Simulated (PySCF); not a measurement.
Telling settings apart by their effects on PBE0/cc-pVDZ results

All runs: PySCF with density fitting, gas phase, non-relativistic, closed shells, each molecule at its own PBE0-D3(BJ)/def2-SVP geometry. Shieldings use GIAOs. Starting from PBE0/cc-pVDZ, one thing was changed at a time: the basis to STO-3G, the basis to aug-cc-pVDZ, the basis to pcSseg-1.

Changes against PBE0/cc-pVDZ in 4 molecules:

| molecule | changed to | HOMO energy (eV) | mean 13C shielding (ppm) |
| --- | --- | --- | --- |
| FC(Cl)(Cl)Cl | STO-3G | +1.29 | +67.8 |
| FC(Cl)(Cl)Cl | aug-cc-pVDZ | -0.13 | +2.7 |
| FC(Cl)(Cl)Cl | pcSseg-1 | -0.21 | -9.0 |
| CC(=O)c1ccoc1 | STO-3G | +2.80 | +60.3 |
| CC(=O)c1ccoc1 | aug-cc-pVDZ | -0.16 | -1.8 |
| CC(=O)c1ccoc1 | pcSseg-1 | -0.22 | -17.9 |
| CCCCC=O | STO-3G | +2.86 | +51.7 |
| CCCCC=O | aug-cc-pVDZ | -0.23 | -2.1 |
| CCCCC=O | pcSseg-1 | -0.24 | -14.3 |
| CC(=O)c1ccco1 | STO-3G | +2.62 | +59.9 |
| CC(=O)c1ccco1 | aug-cc-pVDZ | -0.16 | -1.5 |
| CC(=O)c1ccco1 | pcSseg-1 | -0.23 | -17.9 |

For `CCC(=O)CC` the PBE0/cc-pVDZ run gave HOMO energy -6.95 eV, mean 13C shielding 137.1 ppm. The changed runs lost their labels:

```
run  HOMO energy (eV)  mean 13C shielding (ppm)
  A             -7.13                     135.4
  B             -7.18                     123.3
  C             -3.96                     186.9
```

Which run belongs to which change?

A: aug-cc-pVDZ; B: pcSseg-1; C: STO-3G.

```csv
run,"change of HOMO energy (eV), here / mean of the others","change of mean 13C shielding (ppm), here / mean of the others",next best match
A,-0.18 / -0.17,-1.7 / -0.7,pcSseg-1
B,-0.23 / -0.22,-13.8 / -14.8,aug-cc-pVDZ
C,+2.99 / +2.39,+49.8 / +59.9,aug-cc-pVDZ
```

Each run is given to the change whose mean effect on the other molecules lies nearest, every quantity measured in units of its scatter between molecules.

Would one quantity have been enough? Give each run to the change with the nearest mean effect on that quantity alone.

HOMO energy: 3 of 3 runs rightly; mean 13C shielding: 3 of 3 runs rightly.

Only sets that this rule tells apart clearly are shown.

Wall time of the runs with 5 to 16 atoms in the input: PBE0/STO-3G NMR shielding (5 runs), 1.7 to 7 s each; PBE0/cc-pVDZ NMR shielding (5 runs), 4.6 to 15 s each; PBE0/pcSseg-1 NMR shielding (5 runs), 4.6 to 17 s each; PBE0/aug-cc-pVDZ NMR shielding (5 runs), 7.5 to 33 s each. They ran on one thread of Intel Xeon Platinum 8559C (where recorded). The times give a sense of scale, and aren't a controlled comparison. Some hosts were shared, so the times are rough.
